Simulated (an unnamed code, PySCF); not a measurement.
The pair A = H2O (SMILES O) (first 3 atoms), B = CH4 (SMILES C); geometry from B3LYP-D3(BJ)/def2-TZVP.
(charge 0, multiplicity 1):
```csv
atom,x (Å),y (Å),z (Å)
O,-0.1179,0.4764,-0.5500
H,0.7118,0.0254,-0.3627
H,-0.4437,0.7588,0.3109
C,-0.0116,-0.1130,2.8901
H,0.9966,0.2010,2.6212
H,-0.6751,0.7519,2.8904
H,-0.3723,-0.8541,2.1780
H,0.0028,-0.5489,3.8877
```

Frozen-core correlation. CBS(a, b) extrapolates the correlation energy as X⁻³ and adds the Hartree–Fock energy of set b.

The values were computed with the unnamed code with Gaussian orbitals; PySCF for the dispersion terms. Values without a source in brackets are computed.

The monomers are drawn apart, rigid, along the line of their centres of mass. Counterpoise-corrected interaction energies (kcal/mol):

```json
[
 {"level": "PBE/def2-TZVPPD", "R = 4.535 Å": "-0.2466", "R = 5.638 Å": "-0.0589"},
 {"level": "PBE-D3(BJ)/def2-TZVPPD", "R = 4.535 Å": "-0.4260", "R = 5.638 Å": "-0.1079"},
 {"level": "wB97M-V/def2-TZVPPD", "R = 4.535 Å": "-0.2878", "R = 5.638 Å": "-0.0875"},
 {"level": "CCSD(T)/CBS(aug-cc-pVDZ, aug-cc-pVTZ)", "R = 4.535 Å": "-0.2985", "R = 5.638 Å": "-0.0853"}
]
```

### Question
R is the distance of the centres of mass. Find the local exponent m of E ∝ R⁻ᵐ between the two points.

### Answer

m = ln(E₁/E₂)/ln(R₂/R₁): PBE/def2-TZVPPD 6.6; PBE-D3(BJ)/def2-TZVPPD 6.3; wB97M-V/def2-TZVPPD 5.5; CCSD(T)/CBS(aug-cc-pVDZ, aug-cc-pVTZ) 5.8. For scale, two fixed dipoles give m = 3, dipole and quadrupole 4, quadrupoles 5, and dispersion or dipole-induced dipole 6 at long range; at these distances several terms mix, and what is left of overlap and damping shifts m, so it need not match one of them.
